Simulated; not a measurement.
Job for the program: U-wB97X-V/cc-pVTZ on OH, 2S+1 = 2, a point of a bond scan (R = 1.954 Å).

Input:
```yaml
crystal:
  periodic: [false, false, false]
  atoms:
    - {symbol: O, position_ang: [-0.00000000, -0.00000000, -0.10853160]}
    - {symbol: H, position_ang: [0.00000000, 0.00000000, 1.84503724]}
basis:
  gaussian:
    orbitals: cc-pVTZ
hamiltonian:
  xc: {name: wB97X-V}
magnetization: {spin_polarized: true, initial_magnetization: 1}
```

Output:

```
WARN dft: RAYON_NUM_THREADS=1 ignored (pool sized by the plan → 1); use --threads N
Functional definition: wB97X-V
integrals: 0.01 GiB planned
227 factors; their error is unknown
integrals: 0.04 GiB planned
48 factors; integrals over basis functions are off by at most 5.0e-5 eV
mean field: 0.11 GiB planned
mean field evaluation 1: about -2052.6872 eV, gradient 2.3e1 eV
mean field evaluation 2: about -2048.5065 eV, gradient 4.1e1 eV
mean field evaluation 4: about -2055.9911 eV, gradient 1.9e0 eV
mean field evaluation 8: about -2055.8530 eV, gradient 1.9e-1 eV
mean field evaluation 16: about -2056.6736 eV, gradient 2.4e-5 eV
mean field evaluation 32: about -2056.6736 eV, gradient 2.0e-4 eV
mean field -2056.67358506 eV, -75.5813601877 hartree, gradient 3.8e-5 eV, S^2 1.442121; 2 other end points of the search recorded, 0 dependent functions left out
reference -2056.67358577 eV, -75.5813602138 hartree; 5, 4 occupied and 39, 40 virtual orbitals, 227 factors
Total energy: -2056.67358577 eV, -75.5813602138 hartree
```

The run converged. Its determinant has ⟨S²⟩ = 1.44, a mixture of spin states.

Cost: around 1.0 core-seconds (rough).
